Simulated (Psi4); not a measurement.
**C2H2F2 (SMILES C=C(F)F): MP2/d-aug-cc-pVDZ (density fitting, density fitting for correlation, sweep point 5)**

Aim: the energy change on altering one bond length of C2H2F2 at MP2/d-aug-cc-pVDZ (density fitting, density fitting for correlation, sweep point 5), from 2 runs. 

The results are computed with Psi4 1.11.

## (1) Starting point

The species is C2H2F2 (6 atoms), meant as a singlet with charge 0. As SMILES, `C=C(F)F`. The shape is that of a PBE0-D4/def2-TZVP optimisation.

Bond lengths: C1–C2 1.315 Å, C2–F3 1.313 Å, C2–F4 1.313 Å, C1–H5 1.079 Å, C1–H6 1.079 Å. Angles: C1–C2–F3 125.2°, C1–C2–F4 125.2°, F3–C2–F4 109.6°, C2–C1–H5 119.7°, C2–C1–H6 119.7°, H5–C1–H6 120.6°.

## (2) A single-point energy at MP2/d-aug-cc-pVDZ (density fitting, density fitting for correlation, sweep point 5)

Contents of input.inp:

```
memory 1.6 GB

molecule {
  C     -0.115900     0.471000    -0.544400
  C      0.105000    -0.394600     0.420100
  F     -0.454900    -0.363600     1.607600
  F      0.919200    -1.422100     0.343000
  H      0.394200     0.360600    -1.488400
  H     -0.805600     1.284800    -0.384200
  symmetry c1
}

set {
  basis d-aug-cc-pVDZ
  puream true
  scf_type df
  num_frozen_docc 4
}

E, wfn = energy('mp2', return_wfn=True)
print_variables()
```

Launch:

```console
$ psi4 -n 1 input.inp input.out
```

input.out, cut to the lines that bear on the results:

```text
[...]
  Running in c1 symmetry.
[...]
  Nuclear repulsion =  118.253191627133290
[...]
  Multiplicity = 1
[...]
  Nalpha       = 16
  Nbeta        = 16
[...]
    Number of basis functions: 154
[...]
   @DF-RHF iter   1:  -275.66665052739950   -5.71857e-01   3.09137e-03 ADIIS/DIIS
[...]
   @DF-RHF iter  11:  -275.77837782610197   -3.42766e-11   4.72352e-09 DIIS
[...]
    Orbital Energies [Eh]
    ---------------------
    Doubly Occupied:
       1A    -26.361506     2A    -26.361484     3A    -11.436974
       4A    -11.250909     5A     -1.715654     6A     -1.648456
       7A     -1.076273     8A     -0.892903     9A     -0.809558
      10A     -0.767097    11A     -0.754970    12A     -0.691656
      13A     -0.669426    14A     -0.638988    15A     -0.597932
      16A     -0.393170
[...]
  @DF-RHF Final Energy:  -275.77837782610197
   => Energetics <=
    Nuclear Repulsion Energy =            118.2531916271332904
    One-Electron Energy =                -615.9292282448577680
    Two-Electron Energy =                 221.8976587916225469
    Total Energy =                       -275.7783778261019734
[...]
 Multipole Moments:
 ------------------------------------------------------------------------------------
     Multipole            Electronic (a.u.)      Nuclear  (a.u.)        Total (a.u.)
 ------------------------------------------------------------------------------------
 L = 1.  Multiply by 2.5417464519 to convert [e a0] to [Debye]
 Dipole X            :          0.7247326           -0.8221528           -0.0974201
 Dipole Y            :         -2.8396482            3.2212958            0.3816476
 Dipole Z            :          3.1641313           -3.5894198           -0.4252884
 Magnitude           :                                                    0.5796687
[...]
```

It took 2.5 s on 1 thread of Intel Xeon 6975P-C (Granite Rapids), shared host; peak memory 0.34 GiB.

## (3) The distorted shape at the same level

Contents of calc.dat:

```
memory 1600 MB

molecule system {
  0 1
  C     -0.292623     1.163493    -1.316014
  C      0.105000    -0.394600     0.420100
  F     -0.454900    -0.363600     1.607600
  F      0.919200    -1.422100     0.343000
  H      0.217477     1.053093    -2.260014
  H     -0.982323     1.977293    -1.155814
  units angstrom
  symmetry c1
}

set {
  basis           d-aug-cc-pVDZ
  puream          true
  scf_type        df
  num_frozen_docc 4
}

e, wfn = energy("mp2", return_wfn=True)
```

Launch:

```console
$ psi4 -n 1 calc.dat calc.out
```

calc.out, cut to the lines that bear on the results:

```text
[...]
  Running in c1 symmetry.
[...]
  Nuclear repulsion =  101.980824269287567
[...]
  Multiplicity = 1
[...]
  Nalpha       = 16
  Nbeta        = 16
[...]
    Number of basis functions: 154
[...]
   @DF-RHF iter   1:  -275.10133034020868   -8.60246e-01   4.76216e-03 ADIIS/DIIS
[...]
   @DF-RHF iter  17:  -275.49748580205267   -8.60382e-10   9.25078e-09 DIIS
[...]
    Orbital Energies [Eh]
    ---------------------
    Doubly Occupied:
       1A    -26.427608     2A    -26.427580     3A    -11.536935
       4A    -11.278712     5A     -1.776394     6A     -1.707363
       7A     -0.995516     8A     -0.865049     9A     -0.858993
      10A     -0.820064    11A     -0.805832    12A     -0.733298
      13A     -0.723524    14A     -0.580395    15A     -0.520797
      16A     -0.295859
[...]
  @DF-RHF Final Energy:  -275.49748580205267
   => Energetics <=
    Nuclear Repulsion Energy =            101.9808242692875666
    One-Electron Energy =                -582.2487903510001388
    Two-Electron Energy =                 204.7704802796599211
    Total Energy =                       -275.4974858020526653
[...]
 Multipole Moments:
 ------------------------------------------------------------------------------------
     Multipole            Electronic (a.u.)      Nuclear  (a.u.)        Total (a.u.)
 ------------------------------------------------------------------------------------
 L = 1.  Multiply by 2.5417464519 to convert [e a0] to [Debye]
 Dipole X            :          1.2463410           -1.1539530            0.0923880
 Dipole Y            :         -4.8840637            4.5214624           -0.3626013
 Dipole Z            :          5.4420398           -5.0381373            0.4039025
 Magnitude           :                                                    0.5505928
[...]
```

It took 2.6 s on 1 thread of Intel Xeon 6975P-C (Granite Rapids), shared host; peak memory 0.34 GiB.

## (4) Results

At MP2/d-aug-cc-pVDZ (density fitting, density fitting for correlation, sweep point 5), 4 core orbitals frozen:

| quantity | value |
| --- | --- |
| first shape: total energy | -276.45330 Eh |
| first shape: HOMO energy (Hartree–Fock orbitals) | -10.70 eV |
| first shape: LUMO energy (Hartree–Fock orbitals) | 0.21 eV |
| first shape: HOMO–LUMO gap (Hartree–Fock orbitals) | 10.91 eV |
| first shape: correlation energy (4 core orbitals frozen) | -674.9 mEh |
| distorted shape: total energy | -276.16395 Eh |
| distorted shape: HOMO energy (Hartree–Fock orbitals) | -8.05 eV |
| distorted shape: LUMO energy (Hartree–Fock orbitals) | 0.22 eV |
| distorted shape: HOMO–LUMO gap (Hartree–Fock orbitals) | 8.27 eV |
| distorted shape: correlation energy (4 core orbitals frozen) | -666.5 mEh |
| energy change with the C1–C2 bond stretched from 1.315 to 2.366 Å | 7.874 eV |

In words: One bond (distorted shape) is far stretched, which a spin-restricted single reference describes badly; perturbation theory on it can break down and give far too much correlation. With the C1–C2 bond stretched from 1.315 to 2.366 Å the energy rises by 7.87 eV (182 kcal/mol). The first shape isn't relaxed at this level, so the change isn't measured from a minimum. A restricted reference can't describe the breaking bond well at this length.
